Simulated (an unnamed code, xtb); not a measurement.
## Relative energy of two isomers of C5H6Cl+

Structure I is `Cc1c(Cl)[c+]1C`, a singlet and structure II is `Cl[C@@H]1[CH+]C=CC1`, a singlet. Both are isolated ions in the gas phase, relaxed with r2SCAN-D4/def2-SVP; the shapes shown needn't be the lowest conformers.

I (Å):

```csv
atom,x (Å),y (Å),z (Å)
C,-1.0725,0.9284,1.0554
C,-1.0499,-0.3999,0.4508
C,-1.4878,-1.7060,0.4168
C,-0.5647,-1.2769,-0.5118
C,0.2963,-1.5453,-1.6596
Cl,-2.4330,-2.9084,1.0358
H,-0.4473,1.6436,0.5070
H,-2.1132,1.2891,1.1076
H,-0.7224,0.8495,2.0992
H,-0.3066,-1.9766,-2.4761
H,0.8188,-0.6447,-2.0048
H,1.0313,-2.3197,-1.3788
```

II (Å):

```yaml
atoms:
  - { symbol: C, position_ang: [-0.2621, -0.7463, -0.3065] }
  - { symbol: C, position_ang: [-0.4711, 0.4707, 0.5137] }
  - { symbol: C, position_ang: [0.3601, 0.4880, 1.6281] }
  - { symbol: C, position_ang: [1.1085, -0.6906, 1.6197] }
  - { symbol: C, position_ang: [0.8481, -1.5093, 0.4297] }
  - { symbol: Cl, position_ang: [0.2068, -0.1301, -1.9324] }
  - { symbol: H, position_ang: [-1.1880, -1.3364, -0.4318] }
  - { symbol: H, position_ang: [-1.1894, 1.2496, 0.2334] }
  - { symbol: H, position_ang: [0.4077, 1.2742, 2.3845] }
  - { symbol: H, position_ang: [1.8117, -0.9837, 2.4093] }
  - { symbol: H, position_ang: [0.6024, -2.5562, 0.6966] }
  - { symbol: H, position_ang: [1.7718, -1.5963, -0.1785] }
```

Problem. Estimate E(II) − E(I) at the level CCSD(T)/def2-SVP + ΔMP2/def2-TZVPP.

Solution. Calculated at CCSD(T)/def2-SVP + ΔMP2/def2-TZVPP: E(II) − E(I) = −31.1 kJ/mol, so structure II lies lower.

Level by level:

| level | geometry | E(II) − E(I) (kJ/mol) | departure from the last row (kJ/mol) | job, with rough time for the two |
| --- | --- | --- | --- | --- |
| r2SCAN-D4/def2-SVP | r2SCAN-D4/def2-SVP | −19.0 | +12.0 | optimisation, 2.7 min |
| HF/def2-SVP | r2SCAN-D4/def2-SVP | −14.9 | +16.1 | part of the CCSD(T) run |
| MP2/def2-SVP | r2SCAN-D4/def2-SVP | −5.5 | +25.5 | part of the CCSD(T) run |
| CCSD(T)/def2-SVP | r2SCAN-D4/def2-SVP | −17.4 | +13.6 | single point |
| CCSD(T)/def2-SVP + ΔMP2/def2-TZVPP | r2SCAN-D4/def2-SVP | −31.1 |  | single point, 72 s |

As drawn, II has 2 C–C, 1 C=C in place of 3 C∷C (∷ is an aromatic bond). Structure I has a 3-membered ring (with an aromatic ring), II a 5-membered ring.

None of the levels shown reverses the order. The largest departure from CCSD(T)/def2-SVP + ΔMP2/def2-TZVPP is that of MP2/def2-SVP, 25.5 kJ/mol. Levels run at GFN2-xTB geometries aren't shown. The last row adds to CCSD(T) the change of the MP2 difference between the two basis sets, here −13.6 kJ/mol, a large step that makes the value less sure.

With thermal terms from frequencies at re-optimised GFN2-xTB minima (ideal gas, soft modes damped towards free rotors, one conformer each, 298.15 K, 1 atm): the zero-point term adds +7.7 kJ/mol; ΔH is −29.3 and ΔG −13.8 kJ/mol.

The correlated steps freeze 10 core orbitals. Mirror images aren't counted in ΔG. Codes used: unnamed code, xtb 6.7.1; the last row on 2 threads of Intel(R) Xeon(R) Processor @ 2.70GHz on a shared host.

Wall-clock times with 12 atoms in the input: unnamed code (10 runs), 0.38 s to 1.8 min each. They ran on 2 threads of Intel Xeon at 2.7 GHz. Each time covers all that its run computed. The machines were shared, so the times are rough. The unnamed code was a development build.
